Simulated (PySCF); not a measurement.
PySCF input (M06-2X/def2-TZVPD) for a single point on an excited triplet of SiO, whose ground state is a singlet:

```python
from pyscf import gto, scf, dft

mol = gto.M(
    atom='''
    Si   -0.00000000   -0.00000000   -0.55023073
    O     0.00000000    0.00000000    0.96290378
    ''',
    basis='def2-tzvpd',
    charge=0,
    spin=2,
    symmetry='C2v',
    verbose=4,
)

mf = dft.UKS(mol, xc='m062x').density_fit(auxbasis='def2-universal-jkfit')
mf.grids.level = 4
mf.conv_tol = 1e-9
mf.max_cycle = 100
mf.max_memory = 1500
mf.kernel()
if not mf.converged:
    mf = mf.newton()
    mf.kernel(mf.make_rdm1())
mf.analyze()
```

Part of the output, from the last SCF cycle to the first 19 beta orbital energies:

```
Extra cycle  E= -364.565171164063  delta_E= -2.73e-12  |g|= 3.49e-06  |ddm|= 5.15e-06
converged SCF energy = -364.565171164063  <S^2> = 2.009228  2S+1 = 3.0061457
**** SCF Summaries ****
Total Energy =                        -364.565171164062804
Nuclear Repulsion Energy =              39.168922016747871
One-electron Energy =                 -582.291330306951181
Two-electron Energy =                  178.557237126140507
Two-electron Coulomb Energy =          207.974888589485516
DFT Exchange-Correlation Energy =      -29.417651463345020
HOMO-LUMO gap [eV] =                     0.494720732015900
Wave-function symmetry = B1
alpha occupancy for each irrep:     A1   A2   B1   B2
                                     7    0    3    2
beta  occupancy for each irrep:     A1   A2   B1   B2
                                     6    0    2    2
**** MO energy ****
alpha MO #1 (A1 #1), energy= -67.0839908437764 occ= 1
alpha MO #2 (A1 #2), energy= -19.6382006210184 occ= 1
alpha MO #3 (A1 #3), energy= -5.61857748256882 occ= 1
alpha MO #4 (B1 #1), energy= -3.93006810377731 occ= 1
alpha MO #5 (A1 #4), energy= -3.92966399424987 occ= 1
alpha MO #6 (B2 #1), energy= -3.92821588576292 occ= 1
alpha MO #7 (A1 #5), energy= -1.0979274729383 occ= 1
alpha MO #8 (A1 #6), energy= -0.563477977952132 occ= 1
alpha MO #9 (B1 #2), energy= -0.448213893478109 occ= 1
alpha MO #10 (A1 #7), energy= -0.43202228507927 occ= 1
alpha MO #11 (B2 #2), energy= -0.426952967730347 occ= 1
alpha MO #12 (B1 #3), energy= -0.213084090634867 occ= 1
alpha MO #13 (B2 #3), energy= -0.0695171017279552 occ= 0
alpha MO #14 (A1 #8), energy= 0.0214936491042057 occ= 0
alpha MO #15 (A1 #9), energy= 0.0346521919385036 occ= 0
alpha MO #16 (A1 #10), energy= 0.088409191546892 occ= 0
alpha MO #17 (B2 #4), energy= 0.0919077140789275 occ= 0
alpha MO #18 (B1 #4), energy= 0.09718348994046 occ= 0
alpha MO #19 (A1 #11), energy= 0.106359360435659 occ= 0
alpha MO #20 (A2 #1), energy= 0.109331088697949 occ= 0
alpha MO #21 (B2 #5), energy= 0.143568056752763 occ= 0
alpha MO #22 (B1 #5), energy= 0.147672674235936 occ= 0
alpha MO #23 (A1 #12), energy= 0.173991389654688 occ= 0
alpha MO #24 (A1 #13), energy= 0.250517006268011 occ= 0
alpha MO #25 (B1 #6), energy= 0.288945663687029 occ= 0
alpha MO #26 (B2 #6), energy= 0.291848131071817 occ= 0
alpha MO #27 (A1 #14), energy= 0.293196064425665 occ= 0
alpha MO #28 (A1 #15), energy= 0.318971200440509 occ= 0
alpha MO #29 (A2 #2), energy= 0.322044354700786 occ= 0
alpha MO #30 (B2 #7), energy= 0.391175727155066 occ= 0
alpha MO #31 (B1 #7), energy= 0.394013358460203 occ= 0
alpha MO #32 (A1 #16), energy= 0.403697776479966 occ= 0
alpha MO #33 (A2 #3), energy= 0.466377194736552 occ= 0
alpha MO #34 (A1 #17), energy= 0.466983881950398 occ= 0
alpha MO #35 (B2 #8), energy= 0.555377123985378 occ= 0
alpha MO #36 (B1 #8), energy= 0.556013765166763 occ= 0
alpha MO #37 (A1 #18), energy= 0.640571698412283 occ= 0
alpha MO #38 (A1 #19), energy= 0.645435570922307 occ= 0
alpha MO #39 (B2 #9), energy= 0.773882944612182 occ= 0
alpha MO #40 (B1 #9), energy= 0.77667397930456 occ= 0
alpha MO #41 (A1 #20), energy= 0.841641211687687 occ= 0
alpha MO #42 (A1 #21), energy= 0.962003209700676 occ= 0
alpha MO #43 (B1 #10), energy= 0.977668905560354 occ= 0
alpha MO #44 (B2 #10), energy= 0.984427708724597 occ= 0
alpha MO #45 (B1 #11), energy= 1.01538243668925 occ= 0
alpha MO #46 (B2 #11), energy= 1.02323905054476 occ= 0
alpha MO #47 (A2 #4), energy= 1.03193100237965 occ= 0
alpha MO #48 (A1 #22), energy= 1.03420929578863 occ= 0
alpha MO #49 (A1 #23), energy= 1.08374463887204 occ= 0
alpha MO #50 (A2 #5), energy= 1.09316078397656 occ= 0
alpha MO #51 (A1 #24), energy= 1.13801069025309 occ= 0
alpha MO #52 (B2 #12), energy= 1.18372702008884 occ= 0
alpha MO #53 (B1 #12), energy= 1.18434343457046 occ= 0
alpha MO #54 (A1 #25), energy= 1.4144078097984 occ= 0
alpha MO #55 (B1 #13), energy= 1.45601411539856 occ= 0
alpha MO #56 (B2 #13), energy= 1.46274632290091 occ= 0
alpha MO #57 (A1 #26), energy= 1.58755630816501 occ= 0
alpha MO #58 (A1 #27), energy= 1.80690097953834 occ= 0
alpha MO #59 (A2 #6), energy= 1.80715403653368 occ= 0
alpha MO #60 (B2 #14), energy= 2.1254451217075 occ= 0
alpha MO #61 (B1 #14), energy= 2.12670315052697 occ= 0
alpha MO #62 (A1 #28), energy= 2.34616266219376 occ= 0
alpha MO #63 (B1 #15), energy= 2.84307740714649 occ= 0
alpha MO #64 (B2 #15), energy= 2.84493603079158 occ= 0
alpha MO #65 (A1 #29), energy= 3.04449113363361 occ= 0
alpha MO #66 (A1 #30), energy= 3.77417053748381 occ= 0
alpha MO #67 (B2 #16), energy= 5.17337617293188 occ= 0
alpha MO #68 (B1 #16), energy= 5.17366203365013 occ= 0
alpha MO #69 (A1 #31), energy= 5.2152602512967 occ= 0
alpha MO #70 (A2 #7), energy= 5.21555571155277 occ= 0
alpha MO #71 (B2 #17), energy= 5.2758247484448 occ= 0
alpha MO #72 (B1 #17), energy= 5.28583218923387 occ= 0
alpha MO #73 (A1 #32), energy= 5.43040668734791 occ= 0
alpha MO #74 (B1 #18), energy= 6.14509933512817 occ= 0
alpha MO #75 (B2 #18), energy= 6.15787065707867 occ= 0
alpha MO #76 (A1 #33), energy= 6.39142110324259 occ= 0
alpha MO #77 (A2 #8), energy= 6.393253004855 occ= 0
alpha MO #78 (A1 #34), energy= 6.51710041808745 occ= 0
alpha MO #79 (B1 #19), energy= 6.59081512632313 occ= 0
alpha MO #80 (B2 #19), energy= 6.59363307903477 occ= 0
alpha MO #81 (A1 #35), energy= 6.89122004054595 occ= 0
alpha MO #82 (A1 #36), energy= 10.8049166835824 occ= 0
alpha MO #83 (A1 #37), energy= 43.7088499538964 occ= 0
beta  MO #1 (A1 #1), energy= -67.0740784394718 occ= 1
beta  MO #2 (A1 #2), energy= -19.6295583314046 occ= 1
beta  MO #3 (A1 #3), energy= -5.61183433879474 occ= 1
beta  MO #4 (B2 #1), energy= -3.92465123216377 occ= 1
beta  MO #5 (A1 #4), energy= -3.91706168360476 occ= 1
beta  MO #6 (B1 #1), energy= -3.91413857817034 occ= 1
beta  MO #7 (A1 #5), energy= -1.05870127548983 occ= 1
beta  MO #8 (A1 #6), energy= -0.464030952132397 occ= 1
beta  MO #9 (B2 #2), energy= -0.41458442466816 occ= 1
beta  MO #10 (B1 #2), energy= -0.403084963032474 occ= 1
beta  MO #11 (A1 #7), energy= -0.19490343891605 occ= 0
beta  MO #12 (B2 #3), energy= -0.0594441669549077 occ= 0
beta  MO #13 (B1 #3), energy= -0.0583761838081323 occ= 0
beta  MO #14 (A1 #8), energy= 4.34780860871964e-05 occ= 0
beta  MO #15 (A1 #9), energy= 0.0170001074392002 occ= 0
beta  MO #16 (A1 #10), energy= 0.0628110976766995 occ= 0
beta  MO #17 (A2 #1), energy= 0.0634986351220467 occ= 0
beta  MO #18 (A1 #11), energy= 0.083215379800096 occ= 0
beta  MO #19 (B2 #4), energy= 0.09572260206268 occ= 0
```
